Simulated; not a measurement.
Basis-set extrapolation for C3H6O3 (`C1OCOCO1`) (PBE0-D4/def2-TZVP geometry, frozen core). Multiplicity 1, RHF reference.

```
                      def2-TZVPP   def2-QZVPP
                 HF  -341.793114  -341.808813
    MP2 correlation    -1.198865    -1.287860
CCSD(T) correlation    -1.276236      not run
```

Energies in hartree. Use E(X) = E(∞) + A·exp(−7.88·√X) for Hartree–Fock and E(X) = E(∞) + B·X^(−2.97) for correlation, with X = 3 and 4, and add CCSD(T) minus MP2 of the smaller set to the MP2 limit.

Problem. What is the CCSD(T) energy at the basis-set limit?

Solution. HF limit: -341.808813 + (-0.015699) × 0.13774 = -341.81098. MP2 limit: -1.287860 + (-0.088995) × 0.74074 = -1.35378. Higher-order term: -1.276236 − (-1.198865) = -0.07737. Total: -343.24213 hartree, 4.70 eV below CCSD(T)/def2-TZVPP.

Wall time of a run on this molecule: PBE0-D4/def2-TZVP relaxation, 8.5 s. It ran on one NVIDIA H100 GPU, with 2 threads of AMD EPYC 7R13. Shared host and GPU; development build.
